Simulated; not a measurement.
Reaction: C2H5N (SMILES C1NC1) → C2H4N (SMILES [CH]1NC1, doublet) + H (doublet) (the C-H bond breaks)
Each species at its own B3LYP-D3(BJ)/def2-TZVP minimum.

Property: bond dissociation energy (electronic), in kcal/mol. UHF or UKS for unpaired electrons; spin-orbit terms are left out. CBS(X,Y): correlation extrapolated as X^-3, Hartree-Fock from the larger set. A bracket is a step between two methods taken in the basis named. The functionals are non-relativistic, so their misses hold any scalar relativity. Double hybrids freeze cores in their MP2 part. '+ core + X2C': CCSD(T) terms for core correlation (cc-pwCVTZ) and scalar relativity (cc-pVTZ-DK). Where a partner has so few electrons that a lower coupled-cluster level is exact, that level stands in.

CCSD(T)/CBS(cc-pVTZ,cc-pVQZ) + [CCSDT(Q) - CCSD(T)]/cc-pVDZ + core + X2C gives 112.4 kcal/mol.

Problem. How far off this value is PBE/def2-TZVPD, in which direction, and which of these levels come nearer: PBE0/def2-TZVPD, wB97M-V/def2-TZVPD, B2PLYP/def2-TZVPD, CCSD(T)/CBS(cc-pVTZ,cc-pVQZ) + core + X2C?

Solution. PBE gives 106.2 kcal/mol, 6.2 kcal/mol below it. Differences of the others: PBE0/def2-TZVPD -5.0; wB97M-V/def2-TZVPD -1.0; B2PLYP/def2-TZVPD -3.3; CCSD(T)/CBS(cc-pVTZ,cc-pVQZ) + core + X2C 0.2 kcal/mol. Nearer than PBE: PBE0/def2-TZVPD, wB97M-V/def2-TZVPD, B2PLYP/def2-TZVPD, CCSD(T)/CBS(cc-pVTZ,cc-pVQZ) + core + X2C.
